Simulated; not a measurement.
Consider the hydrogen abstraction from the Si–H bond: `F[SiH2]F` + `F[C](F)F`• → `F[SiH]F`• + trifluoromethane.

Isolated molecules relaxed with PBE0-D4/def2-TZVP; ΔE leaves out vibrations. CBS: MP2 limit from def2 TZ/QZ plus the TZ coupled-cluster correction, frozen cores. This one scheme is used for every species. DFT in def2-TZVPP. Open shells (•) are unrestricted, without spin–orbit coupling.

`F[SiH2]F`:

```xyz
5

F    -1.270    0.793   -0.418
Si    0.046    0.000   -0.028
F    -0.235   -0.784    1.322
H     0.332   -0.983   -1.089
H     1.127    0.974    0.213
```

`F[C](F)F`•:

```xyz
4

F    -0.317    0.726    0.975
C    -0.007   -0.251    0.155
F     1.210   -0.113   -0.317
F    -0.887   -0.362   -0.813
```

`F[SiH]F`•:

```xyz
4

F    -0.900   -1.128   -0.321
Si   -0.206    0.139    0.347
F    -0.068    1.252   -0.782
H     1.173   -0.264    0.756
```

`FC(F)F`:

```xyz
5

F     0.572    1.174    0.118
C     0.005   -0.029    0.053
F    -1.279    0.126   -0.260
F     0.597   -0.723   -0.918
H     0.105   -0.549    1.008
```

```csv
level,ΔE (kJ/mol),difference from CCSD(T)/CBS
r2SCAN-D4,-45.3,4.5
PBE0-D4,-51.4,-1.6
CAM-B3LYP-D4,-46.4,3.4
PBE,-54.9,-5.1
RPA@PBE/def2-TZVPP,-49.8,0.0
HF/def2-SVP,-30.0,19.8
CCSD/def2-SVP,-42.9,6.9
HF/def2-TZVPP,-30.2,19.6
CCSD(T)/def2-TZVPP,-49.0,0.8
HF/def2-QZVPP,-30.2,19.6
CCSD(T)/CBS,-49.8,0
```

Largest T1 diagnostic among the species: 0.014.

From PBE to PBE0 (25 % exact exchange), in def2-TZVPP and without D4, ΔE moves by +3.5 kJ/mol. Leaving LDA and LC-ωPBE aside and taking each functional with its dispersion term where it has one, the values, not all of them listed here, spread over 12.8 kJ/mol, from PBE-D4 to BHLYP-D4. LDA lies −8.3 kJ/mol from PBE without D4. At CCSD(T), def2-SVP lies +6.1 kJ/mol from the extrapolated value and def2-TZVPP +0.8 kJ/mol.

CCSD(T)/CBS has its own doubt, a few kJ/mol and more with outer-core shells, so smaller differences from it don't rank the levels.

Wall-clock times of runs on species here (4 to 5 atoms): LC-wPBE/def2-TZVPP single point (3 runs), 0.55 to 1.4 s each; CCSD(T)/def2-SVP single point (4 runs), 0.3 to 1.9 s each; PBE-D4/def2-TZVPP single point (4 runs), 0.55 to 1.6 s each; r2SCAN-D4/def2-TZVPP single point (4 runs), 1.1 to 3.4 s each; CCSD(T)/def2-TZVPP single point (4 runs), 1.7 to 20 s each; PBE0-D4/def2-TZVP vibrational analysis (4 runs), 4.1 to 20 s each. They ran on 2 to 4 threads of AMD EPYC 7R13 or Arm Neoverse V2 (where recorded). Some hosts were shared, and the program was a development build.
